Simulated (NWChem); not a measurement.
Correlation energy of acetic acid (C2H4O2)

SMILES: CC(=O)O
```xyz
8

C      1.3480     0.3505     0.0000
C     -0.0703    -0.1359     0.0000
O     -0.9451     0.8829     0.0000
O     -0.4204    -1.2855     0.0000
H      2.0306    -0.5058     0.0000
H      1.5274     0.9785    -0.8848
H      1.5274     0.9785     0.8848
H     -1.8277     0.4815     0.0000
```
Charge 0, spin multiplicity 1.

All runs are NWChem calculations. The geometry was optimised at PBE0/def2-SVP, a minimum by its harmonic frequencies. It is one conformer; others weren't searched.

Basis set: cc-pVDZ. Each correlation energy counts from its own Hartree-Fock reference.

The correlated methods keep 4 core orbitals frozen. No row is a measurement; the coupled-cluster row has its own basis-set and correlation limits.

Question: Order these methods by the correlation energy they give, lowest first: CCSD(T), MP2, CCSD+T(CCSD), CCSD.

Answer: CCSD+T(CCSD) (-685.3 mHa), CCSD(T) (-683.7 mHa), CCSD (-664.1 mHa), MP2 (-638.3 mHa)
